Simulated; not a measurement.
We consider fcc Al, described by PBE (plane waves, PAW).

Settings: plane-wave cutoff 500 eV, 14×20×1 k mesh (along the axes of the cell as run), Fermi–Dirac smearing 0.1 eV, scalar-relativistic PAW data made under PBE.

### Question
What does this level give for the surface energy of the (110) face and work function of the (110) face?

### Answer

- surface energy of the (110) face = 0.99 J/m²
- work function of the (110) face = 4.04 eV

The slab of 12 atoms is relaxed and unreconstructed.

Static lattice: no zero-point or thermal effects.

Computing time: very roughly 7 core-minutes.
